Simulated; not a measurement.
System: CH$_{4}$, charge 1, doublet. CH4+ (parent SMILES C, doublet).
D2d structure from a B3LYP-D3(BJ)/def2-TZVP relaxation (the ground-state structure of CH4+ is C2v, with two longer C-H bonds):
```
C
H 1 1.1207
H 1 1.1207 2 140.95
H 1 1.1207 2 96.41 3 108.48
H 1 1.1207 2 96.41 4 143.04
```
Charge +1, spin multiplicity 2.

Total energies in cc-pVTZ, 7 correlated electrons, 1 frozen orbitals. Open shells are spin-unrestricted; no spin-orbit coupling. Correlated methods leave the cores frozen. No relativity. The spin of CH4+ (parent SMILES C, doublet) was assumed, and the state is the lowest solution found for it.

```json
[
 {"method": "HF", "program": "unnamed code", "energy (Eh)": "-39.77406", "minus CCSDT(Q) (mEh)": "192.31"},
 {"method": "MP2", "program": "unnamed code", "energy (Eh)": "-39.93880", "minus CCSDT(Q) (mEh)": "27.58"},
 {"method": "CCSD", "program": "unnamed code", "energy (Eh)": "-39.96033", "minus CCSDT(Q) (mEh)": "6.05"},
 {"method": "CCSD(T)", "program": "unnamed code", "energy (Eh)": "-39.96566", "minus CCSDT(Q) (mEh)": "0.72"},
 {"method": "CCSDT(Q)", "program": "unnamed code", "energy (Eh)": "-39.96638", "minus CCSDT(Q) (mEh)": "0.00"}
]
```

Rough core times of the program's runs on a shared machine: CCSD(T) under 20 s, CCSDT(Q) 90 s.

The program is a first-principles code.
